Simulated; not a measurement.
Input (CCSD(T)/STO-3G):

Input:
```yaml
crystal:
  periodic: [false, false, false]
  atoms:
    - {symbol: C, position_ang: [-0.01016492, -0.27994848, 1.26025238]}
    - {symbol: N, position_ang: [0.02752705, 0.54107075, 0.00175175]}
    - {symbol: C, position_ang: [-0.01788448, -0.27138968, -1.26203737]}
    - {symbol: H, position_ang: [0.84891463, -0.94534137, 1.26048731]}
    - {symbol: H, position_ang: [0.02659022, 0.38821117, 2.11682979]}
    - {symbol: H, position_ang: [-0.93230591, -0.85474018, 1.26624623]}
    - {symbol: H, position_ang: [0.87379519, 1.11491211, 0.00110891]}
    - {symbol: H, position_ang: [0.84116373, -0.93674781, -1.27204628]}
    - {symbol: H, position_ang: [0.01364080, 0.40256842, -2.11426959]}
    - {symbol: H, position_ang: [-0.94005682, -0.84614662, -1.26628736]}
    - {symbol: H, position_ang: [-0.75613474, 1.19781794, 0.00637869]}
basis:
  gaussian:
    orbitals: STO-3G
total_charge: 1
magnetization: {spin_polarized: false}
correlation: {method: ccsd_t, electrons: outside_noble_gas}
```

Output:

```
Functional definition: HF
integrals: 0.00 GiB planned
322 factors; integrals over basis functions are off by at most 3.1e-5 eV
mean field: 0.05 GiB planned
mean field evaluation 1: about -3619.8692 eV, gradient 9.6e0 eV
mean field evaluation 2: about -3620.0625 eV, gradient 9.4e0 eV
mean field evaluation 4: about -3620.4319 eV, gradient 3.7e-1 eV
mean field evaluation 8: about -3620.4320 eV, gradient 1.6e-6 eV
mean field evaluation 16: about -3620.4320 eV, gradient 4.3e-7 eV
mean field -3620.43196287 eV, -133.0484206185 hartree, gradient 4.3e-7 eV, S^2 0.000000; 0 other end points of the search recorded, 0 dependent functions left out
3 core orbitals not correlated
reference -3620.43196287 eV, -133.0484206185 hartree; 10, 10 occupied and 10, 10 virtual orbitals, 322 factors
second order -4.44393458 eV of doubles, -0.00000000 eV of singles
coupled cluster: 0.05 GiB planned
cycle   1  -5.39399069 eV  change   -9.5e-1 eV  update   6.6e-2
cycle   2  -5.83198436 eV  change   -4.4e-1 eV  update   2.5e-2
cycle   3  -5.85643305 eV  change   -2.4e-2 eV  update   4.0e-3
cycle   4  -5.85906118 eV  change   -2.6e-3 eV  update   9.4e-4
cycle   5  -5.85897582 eV  change    8.5e-5 eV  update   2.1e-4
cycle   6  -5.85896121 eV  change    1.5e-5 eV  update   4.0e-5
cycle   7  -5.85897653 eV  change   -1.5e-5 eV  update   1.3e-5
perturbative correction -0.03276792 eV, -0.0012041987 hartree
Total energy: -3626.32370732 eV, -133.2649382334 hartree
```
